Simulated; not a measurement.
Cartesian coordinates (Å):
```xyz
19

Zn     0.0004    -0.0006     0.0002
O      2.1011    -0.0007    -0.0044
H      2.6833     0.7848    -0.0021
H      2.6875    -0.7831    -0.0058
O      0.0037     2.1006    -0.0011
H      0.0056     2.6849     0.7828
H      0.0025     2.6847    -0.7851
O      0.0013     0.0017     2.1010
H      0.7839     0.0036     2.6870
H     -0.7841    -0.0018     2.6834
O     -2.1006     0.0018     0.0046
H     -2.6850     0.7857     0.0019
H     -2.6847    -0.7822     0.0063
O     -0.0034    -2.1011     0.0009
H     -0.0052    -2.6856     0.7847
H     -0.0015    -2.6851    -0.7832
O     -0.0019    -0.0020    -2.1008
H      0.7825    -0.0040    -2.6844
H     -0.7854    -0.0015    -2.6856
```
Charge +2, spin multiplicity 1.

Question: Estimate the charge on the central atom (Mulliken), total energy and HOMO–LUMO gap that PBE0-D3(BJ)/def2-TZVP // PBE-D3(BJ)/def2-SVP returns for this input.

Answer: 
The charge on the central atom (Mulliken) is 0.87 e and the total energy is -2236.9875 Ha. The HOMO–LUMO gap is 9.78 eV.
